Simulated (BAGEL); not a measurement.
# singlet [BCl2]+: a chain of runs


Program for the calculation: BAGEL 1.2.2.

## Step 1: The system as given

The species is [BCl2]+ (3 atoms), typed as a singlet with charge +1. SMILES of the parent species: `Cl[B]Cl`. The start is not the relaxed shape. That shape belongs to the parent species and isn't relaxed for this state. At this shape the atoms don't form one bonded unit as the SMILES string has it.

Bond lengths: Cl1–B2 1.720 Å.

## Step 2: The energy at HF/def2-SVP (density fitting with svp-jkfit) (run 1)

hf.json reads:

```json
{ "bagel": [

{
  "title": "molecule",
  "basis": "svp",
  "df_basis": "svp-jkfit",
  "angstrom": false,
  "geometry": [
    { "atom": "Cl", "xyz": [    -0.63782414,    -6.71877951,    -1.09940864 ] },
    { "atom": "B", "xyz": [    -2.21650135,    -3.93086655,    -1.64157107 ] },
    { "atom": "Cl", "xyz": [     0.15401268,     2.85556515,     0.40383447 ] }
  ]
},

{ "title": "hf", "charge": 1 },

{ "title": "print", "file": "orbitals.molden", "orbitals": true }

]}
```

The run is started by

```bash
$ BAGEL_NUM_THREADS=1 BAGEL hf.json > hf.out
```

The program printed:

```text
* using 1 threads per process

  ===============================================================
  ===============================================================

  *** Geometry ***

  { "atom" : "Cl", "xyz" : [     -0.637824,     -6.718780,     -1.099409 ] },
  { "atom" : "B", "xyz" : [     -2.216501,     -3.930867,     -1.641571 ] },
  { "atom" : "Cl", "xyz" : [      0.154013,      2.855565,      0.403834 ] },

  Number of auxiliary basis functions:      331

  Since a DF basis is specified, we compute 2- and 3-index integrals:
    o Being stored without compression. Storage requirement is 0.007 GB

  Number of basis functions:       50
  Number of electrons      :       39

    * METHOD: MOLECULE                             0.14

  *** RHF ***

  === Nuclear Repulsion ===
    67.2521056653

      * DIIS with orbital gradients will be used.

  === RHF iteration (svp) ===
      0       -942.38799772          0.01630689           0.02
      1       -934.69854508          0.06196218           0.02
      2       -942.51173207          0.01236463           0.02
      3       -942.74914646          0.00714720           0.02
      4       -942.78745135          0.00487299           0.02
      5       -942.78845323          0.00594352           0.02
      6       -942.78341502          0.00683830           0.02
      7       -942.79398461          0.00507121           0.02
      8       -942.80584856          0.00068186           0.02
      9       -942.80613661          0.00010131           0.02
     10       -942.80614510          0.00003391           0.02
     11       -942.80614650          0.00002072           0.02
     12       -942.80614732          0.00001814           0.02
     13       -942.80614808          0.00001748           0.02
     14       -942.80614902          0.00001682           0.02
     15       -942.80615203          0.00001455           0.02
     16       -942.80615687          0.00000968           0.02
     17       -942.80615971          0.00000545           0.02
     18       -942.80615990          0.00000187           0.02
     19       -942.80615993          0.00000072           0.02
     20       -942.80615993          0.00000022           0.02
     21       -942.80615993          0.00000012           0.02
     22       -942.80615993          0.00000006           0.02
     23       -942.80615993          0.00000005           0.02
     24       -942.80615993          0.00000005           0.02
     25       -942.80615993          0.00000004           0.02
     26       -942.80615993          0.00000002           0.02
     27       -942.80615993          0.00000000           0.02
    * SCF iteration converged.

    * Permanent dipole moment:
           (    0.288520,    -0.690225,     0.078808) a.u.

    * METHOD: HF                                   0.73

    * METHOD: PRINT                                0.01

  ===============================================================
```

Wall time 1.3 s (1 thread of Intel Xeon Platinum 8375C at 2.90GHz (Ice Lake), shared host).

## Step 3: Doublet neutral BCl2: the energy at NEVPT2(3,2)/def2-SVP (density fitting with svp-jkfit, 2 states averaged) (run 2)

nevpt2.json reads:

```json
{ "bagel" : [

{
  "title" : "molecule",
  "basis" : "svp",
  "df_basis" : "svp-jkfit",
  "geometry" : [
    { "atom" : "Cl", "xyz" : [ -0.63782414, -6.71877951, -1.09940864 ] },
    { "atom" : "B", "xyz" : [ -2.21650135, -3.93086655, -1.64157107 ] },
    { "atom" : "Cl", "xyz" : [  0.15401268,  2.85556515,  0.40383447 ] }
  ]
},
{ "title" : "hf", "charge" : 1 },
{ "title" : "casscf", "nstate" : 2, "nact" : 2, "nclosed" : 18, "nspin" : 1, "active" : [19, 20], "maxiter" : 200, "natocc" : true },
{
  "title" : "nevpt2",
  "nstate" : 2,
  "nact" : 2,
  "nclosed" : 18,
  "nspin" : 1,
  "active" : [19, 20],
  "maxiter" : 200,
  "natocc" : true,
  "ncore" : 11
}

]}
```

The run is started by

```bash
$ BAGEL_NUM_THREADS=1 BAGEL nevpt2.json > nevpt2.out
```

The program printed:

```text
* using 1 threads per process

  ===============================================================
  ===============================================================

  *** Geometry ***

  { "atom" : "Cl", "xyz" : [     -0.637824,     -6.718780,     -1.099409 ] },
  { "atom" : "B", "xyz" : [     -2.216501,     -3.930867,     -1.641571 ] },
  { "atom" : "Cl", "xyz" : [      0.154013,      2.855565,      0.403834 ] },

  Number of auxiliary basis functions:      331

  Since a DF basis is specified, we compute 2- and 3-index integrals:
    o Being stored without compression. Storage requirement is 0.007 GB

  Number of basis functions:       50
  Number of electrons      :       39

    * METHOD: MOLECULE                             0.14

  *** RHF ***

  === Nuclear Repulsion ===
    67.2521056653

      * DIIS with orbital gradients will be used.

[... 6 lines left out ...]
    * SCF iteration converged.
[... 1 line left out ...]
    * Permanent dipole moment:
[... 27 lines left out ...]
    * Second-order optimization converged. *

     guess   0:   closed 1.                   open .1
     guess   1:   closed .1                   open 1.

  === FCI iteration ===

      0  0 *    -943.25662241     3.24e-16      0.00
      0  1 *    -943.11679985     3.24e-16      0.00

     * ci vector, state   0, <S^2> = 0.7500
       2a    -0.8974297063
       a2    -0.4411574801

     * ci vector, state   1, <S^2> = 0.7500
       a2    -0.8974297063
       2a     0.4411574801

    * METHOD: CASSCF                               0.49

    * freezing 11 orbitals

  === DF-NEVPT2 calculation ===

    * 3-index integral transformation done
    * assembly done

      NEVPT2 state 0 correlation energy:   -0.3279707119      0.03

          (+0)     -0.2179318710
          (+0)'    -0.0195768197
          (+1)     -0.0099177507
          (+1)'     0.0000000000
          (+2)      0.0000000000
          (-1)     -0.0519968169
          (-1)'    -0.0107979947
          (-2)     -0.0177494588

      NEVPT2 state 0 total energy:       -943.5845931252

    * METHOD: NEVPT2                               0.06

  ===============================================================
```

It took 1.8 s on 1 thread of Intel Xeon Platinum 8375C at 2.90GHz (Ice Lake), shared host.

## Step 4: Outcome

```
                              quantity          value
      run 1, HF/def2-SVP: total energy  -942.80616 Eh
       run 1, HF/def2-SVP: HOMO energy      -15.78 eV
       run 1, HF/def2-SVP: LUMO energy      -11.08 eV
     run 1, HF/def2-SVP: HOMO–LUMO gap        4.70 eV
doublet neutral BCl2: energy of root 0  -943.58459 Eh
```

One bond (run 1, HF/def2-SVP) is far stretched, which a spin-restricted single reference describes badly; a broken-symmetry solution may lie lower.
